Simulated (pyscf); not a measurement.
**Concerted fragmentation: H₂Ga–Se• + H₂ → HGa=Se + H• + H₂**

Gas phase, doublet surface, charge 0. Bonds broken: Ga2–H4, H3–H6. Bonds formed: H4–H6. Optimised with ωB97X-D3(BJ)/def2-SVP in PySCF.

Transition state (Å):

```xyz
6

Se     0.9925    -0.1699     1.2368
Ga    -1.1097    -0.1619     1.4623
H     -0.2499     0.3238    -1.9313
H     -1.9855     0.2364    -1.1093
H     -2.6307    -0.1658     1.6899
H     -1.1944     0.2809    -1.5157
```

One imaginary mode, 882i cm⁻¹; descent along it reached the two sides named.

| bond | change | reactant side (Å) | saddle | product side |
|---|---|---|---|---|
| Ga2–H4 | breaks | 1.573 | 2.7 | 3.1 |
| H3–H6 | breaks | 0.760 | 1.033 | 3.2 |
| H4–H6 | forms | 2.6 | 0.890 | 0.761 |

Electronic energies relative to the separated reactants (kJ/mol):

```tsv
level	barrier	reaction energy	reverse barrier
ωB97X-D3(BJ)/def2-TZVP	205.6	+176.7	28.9
PBE/def2-TZVP	167.7	+153.7	14.0
r²SCAN/def2-TZVP	178.8	+170.5	8.3
B3LYP-D3(BJ)/def2-TZVP	183.1	+173.2	9.9
PBE0-D3(BJ)/def2-TZVP	183.0	+166.8	16.2
M06-2X/def2-TZVP	212.6	+173.7	38.9
ωB97M-D3(BJ)/def2-TZVP	208.3	+180.1	28.2
HF/def2-TZVP	258.4	+180.9	77.4
```

With ωB97M-D3(BJ)/def2-TZVP energies and thermal terms (ideal gas, 1 atm, RRHO with modes under 100 cm⁻¹ raised to 100, one conformer, R ln 2 for chiral ones without a mode under 150 cm⁻¹), in kJ/mol:

| T (K) | ΔH‡ | ΔG‡ | ΔH | ΔG |
|---|---|---|---|---|
| 298 | 193.5 | 215.1 | +168.9 | +143.5 |
| 600 | 195.5 | 236.2 | +172.0 | +116.5 |
| 900 | 198.0 | 256.0 | +174.0 | +88.3 |
| 1200 | 200.7 | 275.0 | +175.3 | +59.6 |

This saddle turned up in a search for another step; its sides and bond changes are read from the two ends of the descent. HGa=Se lies 28.5 kJ/mol over its isomer Ga–SeH [singlet] (electronic energy, ωB97M-D3(BJ)/def2-TZVP). One saddle was located; it need not be the lowest between these sides. Elements up to Kr have no core potential and no relativistic terms here.
